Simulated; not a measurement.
Input file for the program: R-BLYP/def2-TZVPPD on CH2O (SMILES C=O). Files ending in .json are basis or fitting sets from the Basis Set Exchange.

Input:
```yaml
crystal:
  periodic: [false, false, false]
  atoms:
    - {symbol: C, position_ang: [0.43440576, -0.15437601, -0.13975507]}
    - {symbol: O, position_ang: [-0.14454213, 0.89753345, -0.22196946]}
    - {symbol: H, position_ang: [-0.10029360, -1.12086560, -0.13961675]}
    - {symbol: H, position_ang: [1.53564523, -0.21590842, -0.08094594]}
basis:
  gaussian:
    orbitals: def2-TZVPPD.json
hamiltonian:
  xc: {name: BLYP}
scf: {lower_state_search: off}
```

It printed:

```
WARN dft: RAYON_NUM_THREADS=2 ignored (pool sized by the plan → 2); use --threads N
Functional definition: BLYP
these checks for a lower state are left out or cut short: stability, starts, cluster_reference, orbital_swaps, neighbouring_geometries, increment
integrals: 0.02 GiB planned
476 factors; their error is unknown
mean field: 0.23 GiB planned
mean field evaluation 1: about -3112.0128 eV, gradient 4.9e1 eV
mean field evaluation 2: about -3092.6925 eV, gradient 1.1e2 eV
mean field evaluation 4: about -3116.4495 eV, gradient 6.3e0 eV
mean field evaluation 8: about -3116.5317 eV, gradient 2.3e-2 eV
mean field evaluation 16: about -3116.5169 eV, gradient 6.2e-6 eV
mean field -3116.51689203 eV, -114.5298833309 hartree, gradient 1.4e-6 eV, S^2 0.000000; 0 other end points of the search recorded, 0 dependent functions left out
reference -3116.51716901 eV, -114.5298935098 hartree; 8, 8 occupied and 103, 103 virtual orbitals, 476 factors
Total energy: -3116.51716901 eV, -114.5298935098 hartree
Checks for a lower state left out: stability, starts, cluster_reference, orbital_swaps, neighbouring_geometries, increment
```

Self-consistency was reached.

Cost: very roughly 0.5 core-seconds.
